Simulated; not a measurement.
System: spinel ZnGa2O4. Method: RPBE (PAW).

Numerical settings: plane-wave cutoff 520 eV, 8×8×8 k mesh, Fermi–Dirac smearing 0.01 eV, scalar-relativistic PAW data made under PBE.

Response to compression and expansion:

Shape and atoms are relaxed at each volume.

```csv
V (Å³/atom),P (GPa),direct gap at Γ (eV),smallest gap on the k mesh (eV)
10.635,6.95,2.688,2.512
10.856,3.28,2.548,2.376
11.078,0.00,2.412,2.244
11.299,-2.94,2.281,2.116
11.521,-5.56,2.154,1.992
```

The fundamental gap (2.24 eV at the equilibrium volume, with added k points) lies elsewhere than Γ–Γ.

Note: the bulk modulus comes from volumes at which shape and atoms were relaxed.

Spin–orbit coupling is not included.

The program is a first-principles code.
